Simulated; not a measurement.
**CH2BN: ladder of basis sets in Python**

How does the energy of CH2BN converge with the basis? The task is a ladder of basis sets, for CH2BN. SMILES: BC#N.

All numbers are computed with an electronic-structure code through its Python package. The levels of theory stand in the script.

**1. The system**

Bond lengths: B1–C2 1.476 Å, C2–N3 1.136 Å, B1–H4 1.172 Å, B1–H5 1.206 Å. Angles: B1–C2–N3 179.0°, C2–B1–H4 122.6°, C2–B1–H5 122.6°, H4–B1–H5 114.7°.

ch2bn.xyz, read by the script:

```xyz
5

B    -0.18800    0.40310   -0.32640
C     0.35490   -0.69710    0.49350
N     0.77470   -1.55450    1.10880
H    -0.73840    0.21990   -1.34490
H    -0.15340    1.55500    0.02760
```

**2. The script**

basis_ch2bn.py

```python
"""How the energy of CH2BN converges with the basis."""

import dft as az

system = az.Crystal.molecule_from_extxyz("ch2bn.xyz")

calc = system.calculation().correlation("MP2")

energies = {}
for basis in ["cc-pVDZ", "cc-pVTZ"]:
    r = calc.basis(gaussian=basis).run().report
    size = r["n_frozen"] + r["n_occupied"][0] + r["n_virtual"][0]
    energies[basis] = (r["reference_energy_ev"] / 27.211386246, r["free_energy_ev"] / 27.211386246)
    print(f"{basis:14s} {size:4d} orbitals  reference {energies[basis][0]:14.6f} Ha  total {energies[basis][1]:14.6f} Ha")

# correlation energy at the basis limit from E(X) = E + A / X^3
small, large = (energies[b][1] - energies[b][0] for b in ("cc-pVDZ", "cc-pVTZ"))
limit = (3 ** 3 * large - 2 ** 3 * small) / (3 ** 3 - 2 ** 3)
print(f"correlation energy: {small:.6f} and {large:.6f} Ha, extrapolated {limit:.6f} Ha")
print(f"share caught by the larger set: {100 * large / limit:.1f} %")
```

**3. The calls as engine input**

The engine receives this input (first run):

```yaml
crystal:
  periodic: [false, false, false]
  atoms:
    - { symbol: B, position_ang: [-0.188, 0.4031, -0.3264] }
    - { symbol: C, position_ang: [0.3549, -0.6971, 0.4935] }
    - { symbol: "N", position_ang: [0.7747, -1.5545, 1.1088] }
    - { symbol: H, position_ang: [-0.7384, 0.2199, -1.3449] }
    - { symbol: H, position_ang: [-0.1534, 1.555, 0.0276] }
basis:
  gaussian:
    orbitals: cc-pVDZ
correlation:
  method: mp2
```

**4. Launch**

Launch:

```bash
python basis_ch2bn.py
```

Standard output:

```text
cc-pVDZ          52 orbitals  reference    -118.148409 Ha  total    -118.499708 Ha
cc-pVTZ         118 orbitals  reference    -118.180802 Ha  total    -118.610594 Ha
correlation energy: -0.351300 and -0.429792 Ha, extrapolated -0.462842 Ha
share caught by the larger set: 92.9 %
```

It took 1.7 s on 1 thread of Arm Neoverse V1, shared host; peak memory 0.18 GiB.

**5. What changed from run to run**

The engine's inputs for the other runs:

Run 2, against run 1:

```diff
@@ -11 +11 @@
-    orbitals: cc-pVDZ
+    orbitals: cc-pVTZ
```

**6. The engine's runs**

From the records of these 2 runs:

```csv
run,basis,energy (eV),iterations in all,CPU time (s)
1,cc-pVDZ,-3224.5413,11,0.24
2,cc-pVTZ,-3227.5587,11,0.95
```

Correlation energies (total less mean field):

```csv
basis,correlation (eV),share of the last,miss against the last (eV),CPU time (s)
cc-pVDZ,-9.559,81.7 %,+2.136,0.24
cc-pVTZ,-11.695,100.0 %,+0.000,0.95
```

**7. Results**

| quantity | value |
| --- | --- |
| extrapolated correlation energy | -0.462842 Ha |
| runs compared | 2 |
| correlation energy, last run | -11.695 eV |

Against cc-pVDZ: cc-pVTZ -110.9 mHa. The last step alone is -110.89 mHa. The drop along the ladder measures the basis error, and is no property of the molecule. The geometry is a force-field or estimated start, not a minimum of this method, and the last set is no limit. Much of the fall in a total is atomic energy, which cancels in bond and reaction energies. Inner cores stay frozen, so this is valence correlation. An extrapolation from small basis sets is rough.
